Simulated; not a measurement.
**OF2+ (doublet): trial inputs and their diagnosis**

2 inputs are run for OF2+ (doublet) as typed; the log has to tell whether the result can be used and what must change.

Program: an electronic-structure code, Gaussian basis. Level of theory: the settings change from run to run. These are calculated values, not measurements.

15 further runs of the same task are left out: 4 that didn't finish, 11 set aside as unsound or not needed.

## 1. The system

The geometry is a PBE0/def2-TZVP stationary point (not a proven minimum) of the parent state, kept for this charge and spin.

3 atoms, charge 1, spin multiplicity 2.

Atoms are counted from 1 here; the program's logs count them from 0.

Bond lengths: F1–O2 1.381 Å, O2–F3 1.381 Å. Angles: F1–O2–F3 103.9°.

## 2. Attempt 1

in.yaml

```yaml
crystal:
  periodic: [false, false, false]
  atoms:
    - {symbol: F, position_ang: [0.000000, -0.252138, 1.087310]}
    - {symbol: O, position_ang: [0.000000, 0.598800, 0.000000]}
    - {symbol: F, position_ang: [0.000000, -0.252138, -1.087310]}
basis:
  gaussian: {orbitals: def2-SVP}
total_charge: 1
correlation: {method: sc_nevpt2, electrons: outside_noble_gas, active_space: {window: {electrons: 3, orbitals: 3}}}
scf: {lower_state_search: full}
magnetization: {spin_polarized: true, initial_magnetization: 1}
```

Started as:

```console
$ dft run in.yaml --threads 1 --pin off --events-out ev --progress --plain --max-ram 2393MiB
```

The log of the run:

```text
Error: invalid value for `correlation.active_space`: it starts from restricted Hartree–Fock orbitals; set hamiltonian.xc: hf without magnetization.spin_polarized
```

Wall time 0.05 s (1 thread of Intel Xeon at 2.50GHz, shared host).

What is wrong: The run was refused. An active space is asked on unrestricted orbitals. Fix: drop spin_polarized: true.

## 3. Attempt 2

in.yaml

```yaml
crystal:
  periodic: [false, false, false]
  atoms:
    - {symbol: F, position_ang: [0.000000, -0.252138, 1.087310]}
    - {symbol: O, position_ang: [0.000000, 0.598800, 0.000000]}
    - {symbol: F, position_ang: [0.000000, -0.252138, -1.087310]}
basis:
  gaussian: {orbitals: cc-pVDZ}
total_charge: 1
magnetization: {spin_polarized: false, initial_magnetization: 1}
hamiltonian: {xc: {name: PBE0}}
correlation: {method: afqmc, electrons: valence}
output: {forces: true}
```

Same command.

The log of the run:

```text
Error: YAML parse error: error: line 12 column 23: unknown variant `afqmc`, expected one of mp2, rpa, ccsd, ccsd_t, bccd, bccd_t, ccsdt, ccsdt_q, ccsdt_q_b, ccsdtq, fci, sc_nevpt2, fic_nevpt4_sd, fic_mrcisd_q, fic_mrcisd_q_relaxed
  --> <input>:12:23
   |
10 | magnetization: {spin_polarized: false, initial_magnetization: 1}
11 | hamiltonian: {xc: {name: PBE0}}
12 | correlation: {method: afqmc, electrons: valence}
   |                       ^ unknown variant `afqmc`, expected one of mp2, rpa, ccsd, ccsd_t, bccd, bccd_t, ccsdt, ccsdt_q, ccsdt_q_b, ccsdtq, fci, sc_nevpt2, fic_nevpt4_sd, fic_mrcisd_q, fic_mrcisd_q_relaxed
13 | output: {forces: true}
   |
```

Wall time 0.06 s (1 thread of Intel Xeon at 2.50GHz, shared host).

What is wrong: The run was refused. The method's name isn't one that the program knows. Fix: name one from the list in the message.

## 4. Summary

| attempt | level | ended | cause | time |
| --- | --- | --- | --- | --- |
| 1 | NEVPT2(3,3)/def2-SVP | refused | an active space is asked on unrestricted orbitals | 0.05 s |
| 2 | 'afqmc'/cc-pVDZ | refused | the method's name isn't one that the program knows | 0.06 s |

2 refused.
